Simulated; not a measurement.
System: hcp Co. Method: PBEsol (plane waves, PAW).

Settings: plane-wave cutoff 520 eV, 30×30×16 k mesh (along the axes of the cell as run), Fermi–Dirac smearing 0.041 eV (set by the program), spin-polarised with parallel moments, scalar-relativistic PAW data made under PBE.

Computed at the level's own relaxed cell.

Hill averages of the elastic tensor: K = 247.4 GPa, G = 122.3 GPa. Volume 10.373 Å³/atom, mean atomic mass 58.933 u.

**Question.** Work out the density, the sound velocities of a polycrystal and the elastic Debye temperature, and Pugh's ratio at this level.

**Answer.** ρ = 1.66054 × 58.933/10.373 = 9.434 g/cm³. v_l = √[(K + 4G/3)/ρ] = 6.596 km/s and v_t = √(G/ρ) = 3.601 km/s. The mean follows from 3/v_m³ = 1/v_l³ + 2/v_t³: v_m = 4.016 km/s. Θ_D = (ħ/k_B) v_m (6π²/V)^(1/3) = 76.38 K Å s/km × 4.016 × 1.7872 Å⁻¹ = 548 K, counting all atoms of the cell. K/G = 2.02, to be set beside Pugh's rough bound of 1.75 between brittle and ductile metals.

The program is a code for electronic structure.
